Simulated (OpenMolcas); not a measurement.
# A workflow on NOF (nitrosyl fluoride), part 2 of 2

OpenMolcas 26.06.

**5. The energy at SC-NEVPT2(4,4)/STO-3G (run 4)**

Input file coord.xyz:

```xyz
3

O      1.175161     0.063031     0.654347
N      0.441191    -0.661679     0.171587
F     -1.028520     0.238580    -0.540950
```

Input file step4.input:

```
* FNO NEVPT2

&GATEWAY
 BASLIB=$CurrDir
 COORD=coord.xyz
 BASIS=STO-3G
 GROUP=NoSym

&SEWARD

&RASSCF
 FILEORB=$CurrDir/step2.RasOrb
 SPIN=1
 NACTEL=4 0 0
 INACTIVE=10
 RAS2=4
 ORBLISTING=Nothing

&CASPT2
 SC-NEVPT2
 FROZEN=3
```

The basis set STO-3G is read from a file made from the Basis Set Exchange's data (not shown).

The run is started by

```console
$ export MOLCAS_MEM=1860
$ pymolcas step4.input > step4.log
```

The program printed, cut to the lines that bear on the results:

```text
--- Start Module: gateway ---
[...]
--- Stop Module: gateway /rc=_RC_ALL_IS_WELL_ ---
[...]
      Basis functions           15
[...]
--- Start Module: rasscf ---
[...]
      Number of active orbitals                  4
[...]
      Spin quantum number                      0.0
[...]
      Active orbitals                            4
[...]
      Number of CSFs                            20
[...]
      Number of root(s) required                 1
[...]
      Convergence after  4 iterations
[...]
      printout of CI-coefficients larger than  0.05 for root  1
      energy=    -225.580148
      conf/sym  1111     Coeff  Weight
             1  2200  -0.87609 0.76753
             6  2020   0.41954 0.17601
            14  0202   0.21160 0.04477
            20  0022  -0.10029 0.01006
      Natural orbitals and occupation numbers for root  1
      sym 1:   1.888714   1.626190   0.373796   0.111300
      ************************************************************************************************************************
      *                                                    Final results                                                     *
[...]
::    RASSCF root number  1 Total energy:   -225.58014770
[...]
      Total electronic charge=   24.000000
      Total            charge=   -0.000000
[...]
      Dipole Moment (debye):
      Origin of the operator (angstrom)=    0.1109   -0.0760    0.0529
                   X=  4.3534E-01               Y=  2.1737E-01               Z=  2.6339E-01           Total=  5.5330E-01
      Quadrupole Moment (debye*angstrom):
[...]
--- Stop Module: rasscf /rc=_RC_ALL_IS_WELL_ ---
--- Start Module: caspt2 ---
[...]
 ###    WARNING: User changed nr of frozen orbitals.                         ###
 ###############################################################################
[...]
      E2 (Variational):          -0.0635694324
[...]
      E2 (Variational):          -0.0632267056
      Total energy:            -225.6433744036
[...]
      Reference weight:           0.97382
[...]
::    SC-NEVPT2 Root  1     Total energy:   -225.64337440
[...]
--- Stop Module: caspt2 /rc=_RC_ALL_IS_WELL_ ---
[...]
```

Wall time 1.6 s (1 thread of Arm Neoverse V1, shared host); peak memory 0.37 GiB.

**6. A single-point energy at MRCI(4,4)/STO-3G (run 5)**

coord.xyz is that of step 5.

Input file step5.input:

```
&GATEWAY
  BasLib=$CurrDir
  Coord=coord.xyz
  Basis=STO-3G
  Group=NoSym

&SEWARD

&RASSCF
  FileOrb=$CurrDir/step2.RasOrb
  Spin=1
  Nactel=4 0 0
  Inactive=10
  Ras2=4
  OrbListing=Nothing

&MOTRA
  LumOrb
  Frozen=3

&GUGA
  Electrons=18
  Spin=1
  Inactive=7
  Active=4
  CIAll=1

&MRCI
  SDCI
```

The basis set STO-3G is read from a file made from the Basis Set Exchange's data (not shown).

The run is started by

```console
$ export MOLCAS_MEM=1860
$ pymolcas step5.input > step5.log
```

The program printed, cut to the lines that bear on the results:

```text
--- Start Module: gateway ---
[...]
--- Stop Module: gateway /rc=_RC_ALL_IS_WELL_ ---
[...]
      Basis functions           15
[...]
      Number of active orbitals                  4
[...]
      Spin quantum number                      0.0
[...]
      Active orbitals                            4
[...]
      Number of CSFs                            20
[...]
      Number of root(s) required                 1
[...]
      Convergence after  4 iterations
[...]
      printout of CI-coefficients larger than  0.05 for root  1
      energy=    -225.580148
      conf/sym  1111     Coeff  Weight
             1  2200  -0.87609 0.76753
             6  2020   0.41954 0.17601
            14  0202   0.21160 0.04477
            20  0022  -0.10029 0.01006
      Natural orbitals and occupation numbers for root  1
      sym 1:   1.888714   1.626190   0.373796   0.111300
      ************************************************************************************************************************
      *                                                    Final results                                                     *
[...]
::    RASSCF root number  1 Total energy:   -225.58014770
[...]
      Dipole Moment (debye):
      Origin of the operator (angstrom)=    0.1109   -0.0760    0.0529
                   X=  4.3534E-01               Y=  2.1737E-01               Z=  2.6339E-01           Total=  5.5330E-01
      Quadrupole Moment (debye*angstrom):
[...]
      *** WARNING: Default frozen orbitals is overwritten by user input.
      *** Default values:   3
[...]
--- Start Module: guga ---
[...]
--- Stop Module: guga /rc=_RC_ALL_IS_WELL_ ---
--- Start Module: mrci ---
[...]
       (But an ACPF correction will be computed)
       USE THE DEFAULT ACPF G-VALUE GFAC=  0.11111111111111110
[...]
                      CI ENERGY:  -225.66034358
[...]
                ACPF CORRECTION:    -0.00526024
[...]
      Total electronic charge=   24.000000
      Total            charge=   -0.000000
[...]
     ACPF CORRECTION:     -0.00526024
[...]
  CI State   1     Total energy:   -225.66034358     QDav:     -0.00596669     QACPF:     -0.00526024
[...]
--- Stop Module: mrci /rc=_RC_ALL_IS_WELL_ ---
[...]
```

Wall time 3.3 s (1 thread of Arm Neoverse V1, shared host); peak memory 0.37 GiB.

**7. Summary of results**

What follows sums up all 2 parts.

| quantity | value |
| --- | --- |
| run 1, UHF/STO-3G: total energy | -225.50533 Eh |
| run 1, UHF/STO-3G: dipole moment | 0.39 D |
| run 1, UHF/STO-3G: HOMO energy | -8.96 eV |
| run 1, UHF/STO-3G: LUMO energy | 6.39 eV |
| run 1, UHF/STO-3G: HOMO–LUMO gap | 15.35 eV |
| run 1, UHF/STO-3G: ⟨S²⟩ | 1.027 |
| run 2, CASSCF(4,4)/STO-3G: total energy | -225.58015 Eh |
| run 2, CASSCF(4,4)/STO-3G: dipole moment (CASSCF density) | 0.55 D |
| run 4, SC-NEVPT2(4,4)/STO-3G: total energy | -225.64337 Eh |
| run 4, SC-NEVPT2(4,4)/STO-3G: dipole moment (CASSCF density) | 0.55 D |
| run 5, MRCI(4,4)/STO-3G: total energy | -225.66034 Eh |
| run 5, MRCI(4,4)/STO-3G: dipole moment (CASSCF density) | 0.55 D |
| run 3, CASPT2(4,4)/STO-3G | no result (crashed) |

In words: ⟨S²⟩ (run 1, UHF/STO-3G) is 1.03 where a pure singlet has 0.00: the reference is spin-contaminated. Mulliken charges (run 4, SC-NEVPT2(4,4)/STO-3G) of the CASSCF density run from -0.04 on F3 to +0.07 on N2. Mulliken charges (run 5, MRCI(4,4)/STO-3G) of the CASSCF density run from -0.04 on F3 to +0.07 on N2. 1 of the 5 runs did not end normally.
